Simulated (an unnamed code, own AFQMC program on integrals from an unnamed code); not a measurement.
AFQMC on a folder of integrals that the unnamed code wrote.

```yaml
crystal:
  periodic: [false, false, false]
  atoms:
    - {symbol: C, position_ang: [0.605008, -1.509895, 0.017494]}
    - {symbol: O, position_ang: [0.472628, -0.316789, -0.719033]}
    - {symbol: Si, position_ang: [-0.608151, 0.882267, -0.444740]}
    - {symbol: Cl, position_ang: [-2.532524, 0.169765, -0.588131]}
    - {symbol: Cl, position_ang: [-0.261225, 2.253469, -1.919622]}
    - {symbol: Se, position_ang: [-0.466485, 1.774240, 1.629686]}
    - {symbol: H, position_ang: [1.466496, -2.062997, -0.381971]}
    - {symbol: H, position_ang: [-0.294916, -2.139965, -0.078851]}
    - {symbol: H, position_ang: [0.779245, -1.306385, 1.088112]}
    - {symbol: H, position_ang: [0.923223, 2.205090, 1.399956]}
basis:
  gaussian: {orbitals: def2-SVP}
total_charge: 1
magnetization: {spin_polarized: true, initial_magnetization: 1}
correlation: {method: ccsd_t, electrons: outside_noble_gas, hamiltonian_folder: ham}
```

```sh
$ dft run in.yaml --threads 1 --pin off --events-out ev --progress --plain --max-ram 16896MiB --backend cuda --devices 0, --max-vram 18GiB
```

Options of the walk:

```
--method phaseless --trial cisd --walkers 700 --populations 10 --least-time 60 --time-step 0.005 --steps-per-block 50 --equilibration-blocks 28 --max-blocks 4000 --target-error 0.00036 --factor-cut 1e-05 --start spin_pure --seed 834 --release-times 0.21,0.42,0.63,0.9 --release-step 0.03 --release-every 5 --taylor-order 6
```

Times are imaginary, in 1/Eh. The walk had a cap of 244 s. With eight or more populations the least sampling time is a fifth of least-time, and the error comes from their spread. Filled inner d shells are frozen with the cores.

Output of the walk:

```
orbitals 103  electrons 19 18  factors 875 of 1274
reference energy -3721.91218674 Eh
CCSD correlation -0.83820209 Eh in 20 cycles, weight of the determinant in the CISD state 0.7397
energy of the start -3722.749254 Eh
 block  time / (1/Eh)  mean weight  energy / Eh
     1     0.250  1.0000  -3722.705590
     2     0.500  0.9995  -3722.724364
     3     0.750  1.0000  -3722.740464
     4     1.000  0.9999  -3722.755998
     5     1.250  1.0004  -3722.756939
    10     2.500  1.0001  -3722.776333
    25     6.250  1.0013  -3722.787653
    29     7.250  0.9999  -3722.779396
    49    12.250  0.9992  -3722.778321
    69    17.250  0.9998  -3722.783450
    89    22.250  1.0008  -3722.782861
   109    27.250  0.9990  -3722.774962
   129    32.250  0.9997  -3722.774636
   149    37.250  0.9997  -3722.777652
   161    40.250  1.0003  -3722.767557
   169    42.250  1.0008  -3722.776765
   177    44.250  1.0005  -3722.777312
error from the spread of 10 populations
released: time / (1/Eh)  energy / Eh  error  mean overlap
  0.21  -3722.776128  0.001036  1.0010
  0.42  -3722.777756  0.001025  0.9870
  0.63  -3722.777748  0.000981  0.9860
  0.90  -3722.779343  0.001826  0.9878
energy -3722.776158 +/- 0.000561 Eh
(rows thinned)
```

The run passed its tests (sampling time, drift between the halves within three errors, error under three times the target), which doesn't prove that it has relaxed, ending at its cap on processor time.

Against this walk (error 15.3 meV) on the same determinant: CCSD(T) 83.9 meV higher. The error is statistical and leaves out the bias of the constraint. Released to 0.63 1/Eh the energy moves by -43 ± 31 meV (both errors), within twice the noise.

Cautions: constraint bias not in the error; error above the target (15.3 against 9.8 meV); no relativity below Rb; no spin-orbit coupling; inner d shell frozen.

The walk took 4.1 min on 1 × NVIDIA H100 80GB HBM3 with 2 threads of AMD EPYC 7R13 Processor (Zen 3) (shared host) (the card was shared). The log's last line is the phaseless energy.
